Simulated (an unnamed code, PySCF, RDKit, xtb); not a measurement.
**BNH4: from the formula to a structure**

Given the formula BNH4 and nothing else, which arrangement of the atoms is the most stable in the gas at 298.15 K, and what are its properties?

The funnel: GFN2-xTB relaxations, single points with a density functional, relaxations at B3LYP-D3(BJ)/def2-SVP, harmonic vibrations, and a last energy at a higher level. All values are calculated.

4 further runs of the same task are left out: 4 set aside as unsound or not needed.

**1. Drawing up candidates**

A program enumerates the bonding patterns with one Lewis structure each (two rings at most, one unusual centre or charged pair), with their diastereomers. O–O, O–halogen and N–halogen bonds and N–N–N chains are not drawn. That gives 1 candidate.

```csv
label,SMILES,spin
c784,BN,singlet
```

Candidates are built by distance geometry, with a force field where one applies, in up to four conformers (letters a to d). 1 start with atoms placed at random is added, to find patterns that the rules miss.

**2. First filter: tight binding**

All 2 starts are relaxed the same way. One of them, c784a (enumerated, embedded by distance geometry and UFF), in full:

start.xyz

```xyz
6
c784a
B     -0.689391    -0.611026    -0.780685
N     -0.453916    -1.181336    -2.248186
H     -0.272108    -1.272552     0.116732
H     -1.292324     0.296296    -0.657689
H      0.565866    -1.179736    -2.408394
H     -0.876050    -0.478518    -2.896354
```

Started as:

```bash
$ xtb start.xyz --gfn 2 --opt
```

Log, cut to the lines that bear on the results:

```text
* xtb version 6.7.1
[...]
          :  # basis functions                  12          :
[...]
          :  # electrons                        12          :
[...]
          :  Hamiltonian                  GFN2-xTB          :
[...]
          :  net charge                          0          :
          :  unpaired electrons                  0          :
[...]
   *** convergence criteria satisfied after 11 iterations ***
[...]
   *** GEOMETRY OPTIMIZATION CONVERGED AFTER 13 ITERATIONS ***
[...]
   *** convergence criteria satisfied after 3 iterations ***
[...]
         ::                     SUMMARY                     ::
         :::::::::::::::::::::::::::::::::::::::::::::::::::::
         :: total energy              -6.214141906207 Eh    ::
         :: gradient norm              0.000179476154 Eh/a0 ::
         :: HOMO-LUMO gap              6.071965481589 eV    ::
         ::.................................................::
         :: SCC energy                -6.300528313377 Eh    ::
         :: -> isotropic ES            0.029980074408 Eh    ::
         :: -> anisotropic ES          0.006207066211 Eh    ::
         :: -> anisotropic XC          0.002552945481 Eh    ::
         :: -> dispersion             -0.001437008216 Eh    ::
         :: repulsion energy           0.086386407170 Eh    ::
         :: add. restraining           0.000000000000 Eh    ::
         :: total charge               0.000000000000 e     ::
         :::::::::::::::::::::::::::::::::::::::::::::::::::::
[...]
         6        2.0000           -0.3993297             -10.8663 (HOMO)
         7                         -0.1761891              -4.7943 (LUMO)
[...]
     #   Z          covCN         q      C6AA      α(0)
     1   5 B        2.717     0.231    17.960     7.104
     2   7 N        2.561    -0.312    28.049     7.866
     3   1 H        0.939    -0.117     6.174     3.885
     4   1 H        0.939    -0.117     6.174     3.885
     5   1 H        0.860     0.157     1.353     1.822
     6   1 H        0.860     0.157     1.353     1.822
[...]
     #   Z sym  total        # sym  WBO       # sym  WBO       # sym  WBO
 ---------------------------------------------------------------------------
     1   5 B    3.404 --     2 N    1.462     4 H    0.969     3 H    0.969
     2   7 N    3.390 --     1 B    1.462     5 H    0.962     6 H    0.962
     3   1 H    0.986 --     1 B    0.969
     4   1 H    0.986 --     1 B    0.969
     5   1 H    0.975 --     2 N    0.962
     6   1 H    0.975 --     2 N    0.962
 ---------------------------------------------------------------------------
[...]
molecular dipole:
                 x           y           z       tot (Debye)
 q only:        0.150      -0.111      -0.559
   full:        0.213      -0.158      -0.793       2.126
molecular quadrupole (traceless):
[...]
          | TOTAL ENERGY               -6.214141906207 Eh   |
          | GRADIENT NORM               0.000179476154 Eh/α |
          | HOMO-LUMO GAP               6.071965481589 eV   |
           -------------------------------------------------
[...]
```

**3. Distinct minima at GFN2-xTB**

2 of the 2 relaxations converged. 2 distinct structures remain:

```csv
label,start,SMILES after,spin,energy (kcal/mol)
c784a,drawn,BN,singlet,0.0
c034,random,[BH][NH3] ‡,singlet,117.9
```

‡ marks the bonded skeleton alone, with all bonds drawn single: no Lewis structure was assigned that passes a check against the bond lengths.

**4. Screening with a density functional**

A choice of the minima (the low ones first, few conformers of a pattern, up to a cap) and the lowest that fell apart get a single point at r2SCAN-D4/def2-SVP on the tight-binding geometry, and one at HF/STO-3G for comparison. The lowest singlets are also tried as triplets at the same geometry (label ending in t). The first, c784a:

input.yaml

```yaml
crystal:
  periodic: [false, false, false]
  atoms:
    - {symbol: B, position_ang: [-0.677293, -0.608242, -0.827882]}
    - {symbol: "N", position_ang: [-0.327079, -0.867504, -2.134758]}
    - {symbol: H, position_ang: [-0.140589, -1.197710, 0.030500]}
    - {symbol: H, position_ang: [-1.503076, 0.193781, -0.610712]}
    - {symbol: H, position_ang: [0.371180, -1.540606, -2.403674]}
    - {symbol: H, position_ang: [-0.741066, -0.406591, -2.928051]}
basis:
  gaussian:
    orbitals: def2-SVP
total_charge: 0
hamiltonian:
  xc: r2scan
  dispersion: d4
scf:
  lower_state_search: off
```

Started as:

```bash
$ dft run input.yaml --threads 1 --pin off --max-ram 2610MiB --events-out events.jsonl --progress --plain --runs-dir runs
```

Log:

```text
Warning: RAYON_NUM_THREADS=1 ignored (pool sized by the plan → 1); use --threads N
Functional definition: r2SCAN
  name "r2SCAN"
  parameter k0 = 0.174
  parameter k1 = 0.065
  parameter a1 = 4.9479
  exchange = r2scan_x(k0 = k0, k1 = k1, a1 = a1)
  correlation = r2scan_c
these checks for a lower state are left out or cut short: stability, starts, cluster_reference, orbital_swaps, neighbouring_geometries, increment
558 factors; their error is unknown
mean field evaluation 1: about -2223.9318 eV, gradient 4.9e1 eV
mean field evaluation 2: about -2215.8205 eV, gradient 7.5e1 eV
mean field evaluation 4: about -2229.1066 eV, gradient 2.3e0 eV
mean field evaluation 8: about -2229.1027 eV, gradient 2.0e-2 eV
mean field -2229.10271877 eV, -81.9180139746 hartree, gradient 6.3e-7 eV, S^2 0.000000; 0 other end points of the search recorded, 0 dependent functions left out
reference -2229.10272679 eV, -81.9180142696 hartree; 8, 8 occupied and 40, 40 virtual orbitals, 558 factors
Total energy: -2229.11339239 eV, -81.9184062229 hartree
Checks for a lower state left out: stability, starts, cluster_reference, orbital_swaps, neighbouring_geometries, increment
```

Run time: 2.5 s. Hardware: 1 thread of AMD EPYC (Zen 3), shared host.

Relative energies in kcal/mol, each column from its lowest structure that stays in one piece:

```csv
label,SMILES,spin,GFN2-xTB,HF/STO-3G,r2SCAN-D4/def2-SVP
c784a,BN,singlet,0.0,0.0,0.0
c034t,[BH][NH3] ‡,triplet,–,–,101.4
c034,[BH][NH3] ‡,singlet,117.9,153.0,106.8
c784at,BN,triplet,–,–,143.2
```

‡ marks the bonded skeleton alone, with all bonds drawn single: no Lewis structure was assigned that passes a check against the bond lengths.

**5. Refinement at B3LYP-D3(BJ)/def2-SVP**

3 candidates are relaxed at B3LYP-D3(BJ)/def2-SVP (chosen among the lowest in one piece, with other spins of them). The first, c784a:

input.yaml

```yaml
crystal:
  periodic: [false, false, false]
  atoms:
    - symbol: B
      position_ang: [-0.677293, -0.608242, -0.827882]
    - symbol: "N"
      position_ang: [-0.327079, -0.867504, -2.134758]
    - symbol: H
      position_ang: [-0.140589, -1.197710, 0.030500]
    - symbol: H
      position_ang: [-1.503076, 0.193781, -0.610712]
    - symbol: H
      position_ang: [0.371180, -1.540606, -2.403674]
    - symbol: H
      position_ang: [-0.741066, -0.406591, -2.928051]
basis:
  gaussian: {orbitals: def2-SVP}
hamiltonian: {xc: {name: B3LYP}, dispersion: d3bj}
scf: {lower_state_search: off}
relax: {f_tol: 0.003}
```

Started as:

```bash
$ dft run input.yaml --threads 1 --pin off --max-ram 2610MiB --events-out events.jsonl --progress --plain --runs-dir runs
```

Log, cut to the lines that bear on the results:

```text
Warning: RAYON_NUM_THREADS=1 ignored (pool sized by the plan → 1); use --threads N
[...]
Functional definition: B3LYP
  name "B3LYP"
[...]
541 factors; integrals over basis functions are off by at most 3.0e-4 eV
[...]
mean field -2230.83958705 eV, -81.9818427067 hartree, gradient 8.3e-7 eV, S^2 0.000000; 0 other end points of the search recorded, 0 dependent functions left out
[...]
reference -2230.83978483 eV, -81.9818499752 hartree; 8, 8 occupied and 40, 40 virtual orbitals, 541 factors
relax step   1: F+E_penalty+E_count = -2230.93778835 eV  Δ(F+E_penalty+E_count) = +0.000e0 eV  max|allowed force component| = 6.921e-1 eV/Å  Δτ_max = 0.0000 Å  (12 SCF iters, accepted)
[...]
relax step   3: F+E_penalty+E_count = -2230.97709464 eV  Δ(F+E_penalty+E_count) = -3.380e-3 eV  max|allowed force component| = 4.079e-2 eV/Å  Δτ_max = 0.0103 Å  (17 SCF iters, accepted)
[...]
relax step   4: F+E_penalty+E_count = -2230.97722004 eV  Δ(F+E_penalty+E_count) = -1.254e-4 eV  max|allowed force component| = 1.623e-3 eV/Å  Δτ_max = 0.0027 Å  (12 SCF iters, accepted)
Total energy: -2230.97741917 eV, -81.9869079438 hartree
Atom 0 at    -0.676986    -0.608942    -0.830086 Å, force    -0.000439     0.000065     0.001035 eV/Å
Atom 1 at    -0.323571    -0.870619    -2.148164 Å, force    -0.000077    -0.000097     0.000062 eV/Å
Atom 2 at    -0.125483    -1.213800     0.058112 Å, force     0.001012    -0.000805    -0.000016 eV/Å
Atom 3 at    -1.527827     0.217478    -0.602040 Å, force    -0.000670     0.000789    -0.000789 eV/Å
Atom 4 at     0.381228    -1.550325    -2.411044 Å, force    -0.001448     0.001517    -0.000882 eV/Å
Atom 5 at    -0.745283    -0.400664    -2.941355 Å, force     0.001623    -0.001468     0.000590 eV/Å
Dipole moment:     0.118081    -0.087464    -0.440460 e Å
Checks for a lower state left out: stability, starts, cluster_reference, orbital_swaps, neighbouring_geometries, increment
```

Wall time 8.2 s (1 thread of AMD EPYC (Zen 3), shared host).

Energy change by step (eV): 0.0000, -0.0359, -0.0393, -0.0394.

After the run. Bond lengths: B1–N2 1.389 Å, B1–H3 1.208 Å, B1–H4 1.208 Å, N2–H5 1.014 Å, N2–H6 1.014 Å. Angles: B1–N2–H5 123.3°, B1–N2–H6 123.3°, N2–B1–H3 119.2°, N2–B1–H4 119.2°, H5–N2–H6 113.4°, H3–B1–H4 121.7°.

**6. After refinement**

```csv
label,spin,r2SCAN-D4/def2-SVP (kcal/mol),"B3LYP-D3(BJ)/def2-SVP, relaxed (kcal/mol)",time
c784a,singlet,0.0,0.0,8.2 s
c034,singlet,106.8,104.7,24 s
c034t,triplet,101.4,106.9,30 s
```

c784a: Bond lengths: B1–N2 1.389 Å, B1–H3 1.208 Å, B1–H4 1.208 Å, N2–H5 1.014 Å, N2–H6 1.014 Å. Angles: B1–N2–H5 123.3°, B1–N2–H6 123.3°, N2–B1–H3 119.2°, N2–B1–H4 119.2°, H5–N2–H6 113.4°, H3–B1–H4 121.7°.

c034: Bond lengths: B1–N2 1.681 Å, N2–H3 1.021 Å, B1–H4 1.241 Å, N2–H5 1.037 Å, N2–H6 1.031 Å. Angles: B1–N2–H3 109.9°, B1–N2–H5 122.4°, B1–N2–H6 101.3°, N2–B1–H4 97.6°, H3–N2–H5 108.8°, H3–N2–H6 105.2°, H5–N2–H6 107.8°.

c034t: Bond lengths: B1–N2 1.592 Å, N2–H3 1.024 Å, B1–H4 1.207 Å, N2–H5 1.031 Å, N2–H6 1.031 Å. Angles: B1–N2–H3 109.3°, B1–N2–H5 113.9°, B1–N2–H6 113.9°, N2–B1–H4 117.1°, H3–N2–H5 106.4°, H3–N2–H6 106.4°, H5–N2–H6 106.4°.

**7. Vibrations and thermal terms**

The lowest few in one piece go on as finalists. Harmonic vibrations at B3LYP-D3(BJ)/def2-SVP test each finalist and give the zero-point energy and the thermal terms. The first, c784a:

input.yaml

```yaml
crystal:
  periodic: [false, false, false]
  atoms:
    - {symbol: B, position_ang: [-0.676986, -0.608942, -0.830086]}
    - {symbol: N, position_ang: [-0.323571, -0.870619, -2.148164]}
    - {symbol: H, position_ang: [-0.125483, -1.213800, 0.058112]}
    - {symbol: H, position_ang: [-1.527827, 0.217478, -0.602040]}
    - {symbol: H, position_ang: [0.381228, -1.550325, -2.411044]}
    - {symbol: H, position_ang: [-0.745283, -0.400664, -2.941355]}
basis:
  gaussian:
    orbitals: def2-SVP
hamiltonian:
  xc: {name: B3LYP}
  dispersion: d3bj
scf:
  lower_state_search: off
phonons: {}
```

Started as:

```bash
$ dft run input.yaml --threads 1 --pin off --max-ram 2610MiB --events-out events.jsonl --progress --plain --runs-dir runs
```

Log, cut to the lines that bear on the results:

```text
Warning: RAYON_NUM_THREADS=1 ignored (pool sized by the plan → 1); use --threads N
Functional definition: B3LYP
  name "B3LYP"
[...]
543 factors; integrals over basis functions are off by at most 3.0e-4 eV
[...]
mean field -2230.87940199 eV, -81.9833058786 hartree, gradient 5.2e-7 eV, S^2 0.000000; 0 other end points of the search recorded, 0 dependent functions left out
[...]
reference -2230.87960112 eV, -81.9833131965 hartree; 8, 8 occupied and 40, 40 virtual orbitals, 543 factors
[...]
543 factors; integrals over basis functions are off by at most 3.0e-4 eV
[...]
mean field -2230.87930918 eV, -81.9833024682 hartree, gradient 1.1e-6 eV, S^2 0.000000; 0 other end points of the search recorded, 0 dependent functions left out
[...]
reference -2230.87950832 eV, -81.9833097862 hartree; 8, 8 occupied and 40, 40 virtual orbitals, 543 factors
[...]
543 factors; integrals over basis functions are off by at most 3.0e-4 eV
[...]
reference -2230.87951810 eV, -81.9833101457 hartree; 8, 8 occupied and 40, 40 virtual orbitals, 543 factors
Total energy: -2230.97741951 eV, -81.9869079563 hartree
Atom 0 at    -0.676986    -0.608942    -0.830086 Å, force    -0.000451     0.000075     0.001014 eV/Å
Atom 1 at    -0.323571    -0.870619    -2.148164 Å, force    -0.000106    -0.000067     0.000051 eV/Å
Atom 2 at    -0.125483    -1.213800     0.058112 Å, force     0.001018    -0.000810    -0.000008 eV/Å
Atom 3 at    -1.527827     0.217478    -0.602040 Å, force    -0.000664     0.000782    -0.000788 eV/Å
Atom 4 at     0.381228    -1.550325    -2.411044 Å, force    -0.001435     0.001502    -0.000887 eV/Å
Atom 5 at    -0.745283    -0.400664    -2.941355 Å, force     0.001637    -0.001483     0.000618 eV/Å
Dipole moment:     0.118081    -0.087464    -0.440459 e Å
Vibrations: 617.44 736.26 856.72 1009.27 1120.24 1149.57 1363.38 1603.72 2559.23 2644.29 3581.71 3676.66 cm⁻¹, zero-point energy 1.296781 eV
Checks for a lower state left out: stability, starts, cluster_reference, orbital_swaps, neighbouring_geometries, increment
```

Wall time 58 s (1 thread of AMD EPYC (Zen 3), shared host).

**8. Thermal terms of the finalists**

At 298.15 K and 1 atm, ideal gas, rigid rotor and harmonic oscillator:

```csv
label,SMILES,spin,point group,lowest mode (cm⁻¹),zero-point (kcal/mol),G − E (kcal/mol)
c784a,BN,singlet,C2v,617,29.9,16.3
c034,[BH][NH3] ‡,singlet,C1,214,28.9,14.0
c034t,[BH][NH3] ‡,triplet,Cs,217,29.7,14.6
```

Chiral structures get −RT ln 2 for their mirror image.

‡ marks the bonded skeleton alone, with all bonds drawn single: no Lewis structure was assigned that passes a check against the bond lengths.

**9. Energies at the top level**

Each finalist gets a single point at CCSD(T)/def2-TZVPP.

c784a, CCSD(T)/def2-TZVPP:

input.yaml

```yaml
crystal:
  periodic: [false, false, false]
  atoms:
    - symbol: B
      position_ang: [-0.676986, -0.608942, -0.830086]
    - symbol: "N"
      position_ang: [-0.323571, -0.870619, -2.148164]
    - symbol: H
      position_ang: [-0.125483, -1.213800, 0.058112]
    - symbol: H
      position_ang: [-1.527827, 0.217478, -0.602040]
    - symbol: H
      position_ang: [0.381228, -1.550325, -2.411044]
    - symbol: H
      position_ang: [-0.745283, -0.400664, -2.941355]
basis:
  gaussian:
    orbitals: def2-TZVPP
correlation:
  method: ccsd_t
  frozen_orbitals: {B: 1, "N": 1, H: 0}
```

Started as:

```bash
$ dft run input.yaml --threads 1 --pin off --max-ram 2610MiB --events-out events.jsonl --progress --plain --runs-dir runs
```

Log, cut to the lines that bear on the results:

```text
Warning: RAYON_NUM_THREADS=1 ignored (pool sized by the plan → 1); use --threads N
Functional definition: HF
  name "HF"
[...]
684 factors; integrals over basis functions are off by at most 1.1e-3 eV
[...]
mean field -2218.51516393 eV, -81.5289285108 hartree, gradient 2.0e-6 eV, S^2 0.000000; 0 other end points of the search recorded, 0 dependent functions left out
2 core orbitals not correlated: weight in the atoms' cores, before any rotation towards them, 1.000 or more for the frozen orbitals, at most 0.000 for the correlated occupied ones
reference -2218.51516393 eV, -81.5289285108 hartree; 6, 6 occupied and 110, 110 virtual orbitals, 684 factors
second order -8.90035460 eV of doubles, -0.00000000 eV of singles
cycle   1  -9.25874314 eV  change   -3.6e-1 eV  update   6.1e-2
[...]
cycle   9  -9.53141353 eV  change    7.9e-6 eV  update   4.6e-6
perturbative correction -0.33017827 eV, -0.0121338277 hartree
Total energy: -2228.37675573 eV, -81.8913353252 hartree
```

It took 15 s on 1 thread of AMD EPYC (Zen 3), shared host; peak memory 0.5 GiB.

**10. c034 at CCSD(T)/def2-TZVPP**

input.yaml

```yaml
crystal:
  periodic: [false, false, false]
  atoms:
    - {symbol: B, position_ang: [0.517083, -1.404902, 1.747833]}
    - {symbol: "N", position_ang: [-0.556862, -0.696605, 0.665266]}
    - {symbol: H, position_ang: [-0.809332, -1.367339, -0.061944]}
    - {symbol: H, position_ang: [1.016822, -0.359224, 2.191609]}
    - {symbol: H, position_ang: [-0.373271, 0.223048, 0.222398]}
    - {symbol: H, position_ang: [-1.400758, -0.601408, 1.250169]}
basis:
  gaussian:
    orbitals: def2-TZVPP
correlation:
  method: ccsd_t
  frozen_orbitals: {B: 1, "N": 1, H: 0}
```

Started as:

```bash
$ dft run input.yaml --threads 1 --pin off --max-ram 2610MiB --events-out events.jsonl --progress --plain --runs-dir runs
```

Log, cut to the lines that bear on the results:

```text
Warning: RAYON_NUM_THREADS=1 ignored (pool sized by the plan → 1); use --threads N
Functional definition: HF
  name "HF"
[...]
685 factors; integrals over basis functions are off by at most 7.8e-4 eV
[...]
mean field -2214.06605213 eV, -81.3654266679 hartree, gradient 3.8e-6 eV, S^2 0.000000; 0 other end points of the search recorded, 0 dependent functions left out; unrestricted orbitals would lower it
2 core orbitals not correlated: weight in the atoms' cores, before any rotation towards them, 1.000 or more for the frozen orbitals, at most 0.000 for the correlated occupied ones
reference -2214.06605213 eV, -81.3654266679 hartree; 6, 6 occupied and 110, 110 virtual orbitals, 685 factors
second order -8.83438166 eV of doubles, -0.00000000 eV of singles
cycle   1  -9.31645180 eV  change   -4.8e-1 eV  update   6.9e-2
[...]
cycle  11  -9.67102636 eV  change   -1.4e-5 eV  update   1.1e-5
perturbative correction -0.34382841 eV, -0.0126354609 hartree
Total energy: -2224.08090689 eV, -81.7334657921 hartree
```

It took 17 s on 1 thread of AMD EPYC (Zen 3), shared host; peak memory 0.5 GiB.

For c034 the log finds that unrestricted Hartree-Fock orbitals lie lower, a sign to watch the closed-shell reference there.

**11. Free energies and the winner**

Energies in kcal/mol from c784a; G adds the thermal terms to the CCSD(T)/def2-TZVPP energy. The columns left of the relaxed level are at the tight-binding geometries.

```csv
label,SMILES,spin,r2SCAN-D4/def2-SVP,B3LYP-D3(BJ)/def2-SVP,HF/def2-TZVPP,MP2/def2-TZVPP,CCSD(T)/def2-TZVPP,G,share at equilibrium,T1
c784a,BN,singlet,0.0,0.0,0.0,0.0,0.0,0.0,100.0 %,0.013
c034,[BH][NH3] ‡,singlet,106.8,104.7,102.6,104.1,99.1,96.8,< 0.1 %,0.012
c034t,[BH][NH3] ‡,triplet,101.4,106.9,90.2,105.4,105.4,103.8,< 0.1 %,0.011
```

‡ marks the bonded skeleton alone, with all bonds drawn single: no Lewis structure was assigned that passes a check against the bond lengths.

Lowest found: c784a, `BN`, a singlet of point group C2v. Bond lengths: B1–N2 1.389 Å, B1–H3 1.208 Å, B1–H4 1.208 Å, N2–H5 1.014 Å, N2–H6 1.014 Å. Angles: B1–N2–H5 123.3°, B1–N2–H6 123.3°, N2–B1–H3 119.2°, N2–B1–H4 119.2°, H5–N2–H6 113.4°, H3–B1–H4 121.7°.

```xyz
6

B    -0.6770   -0.6089   -0.8301
N    -0.3236   -0.8706   -2.1482
H    -0.1255   -1.2138    0.0581
H    -1.5278    0.2175   -0.6020
H     0.3812   -1.5503   -2.4110
H    -0.7453   -0.4007   -2.9414
```

**12. Density, orbitals and dipole (PBE0/def2-TZVPD)**

input.yaml

```yaml
crystal:
  periodic: [false, false, false]
  atoms:
    - symbol: B
      position_ang: [-0.676986, -0.608942, -0.830086]
    - symbol: N
      position_ang: [-0.323571, -0.870619, -2.148164]
    - symbol: H
      position_ang: [-0.125483, -1.213800, 0.058112]
    - symbol: H
      position_ang: [-1.527827, 0.217478, -0.602040]
    - symbol: H
      position_ang: [0.381228, -1.550325, -2.411044]
    - symbol: H
      position_ang: [-0.745283, -0.400664, -2.941355]
basis:
  gaussian: {orbitals: def2-TZVPD}
total_charge: 0
hamiltonian: {xc: {name: PBE0}}
output: {forces: true, orbitals: {seedname: orbitals}}
```

Started as:

```bash
$ dft run input.yaml --threads 1 --pin off --max-ram 2610MiB --events-out events.jsonl --progress --plain --runs-dir runs
```

Log, cut to the lines that bear on the results:

```text
Warning: RAYON_NUM_THREADS=1 ignored (pool sized by the plan → 1); use --threads N
Functional definition: PBE0
  name "PBE0"
[...]
548 factors; their error is unknown
[...]
mean field -2230.33681449 eV, -81.9633661559 hartree, gradient 3.9e-5 eV, S^2 0.000000; 0 other end points of the search recorded, 0 dependent functions left out
[...]
reference -2230.33684274 eV, -81.9633671940 hartree; 8, 8 occupied and 102, 102 virtual orbitals, 548 factors
Total energy: -2230.33684274 eV, -81.9633671940 hartree
Atom 0 at    -0.676986    -0.608942    -0.830086 Å, force    -0.018626     0.013519     0.068768 eV/Å
Atom 1 at    -0.323571    -0.870619    -2.148164 Å, force     0.046940    -0.034948    -0.175490 eV/Å
Atom 2 at    -0.125483    -1.213800     0.058112 Å, force    -0.103570     0.115831    -0.197479 eV/Å
Atom 3 at    -1.527827     0.217478    -0.602040 Å, force     0.174515    -0.168112    -0.066560 eV/Å
Atom 4 at     0.381228    -1.550325    -2.411044 Å, force    -0.245898     0.237084     0.092957 eV/Å
Atom 5 at    -0.745283    -0.400664    -2.941355 Å, force     0.146639    -0.163373     0.277804 eV/Å
Dipole moment:     0.102228    -0.075726    -0.381333 e Å
```

Wall time 4.8 s (1 thread of AMD EPYC (Zen 3), shared host).

[end of part 1 of 2]
